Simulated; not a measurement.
Input:

Input:
```yaml
crystal:
  periodic: [false, false, false]
  atoms:
    - {symbol: N, position_ang: [-0.00000000, -0.00000000, -0.54544247]}
    - {symbol: N, position_ang: [0.00000000, 0.00000000, 0.54544247]}
basis:
  gaussian:
    orbitals: def2-TZVP
magnetization: {spin_polarized: false}
correlation: {method: mp2, electrons: outside_noble_gas}
relax: {f_tol: 0.003, max_steps: 100}
```

Question: What final total energy does it print?

Answer: -109.36094 Eh (MP2/def2-TZVP). The basis has 62 functions.
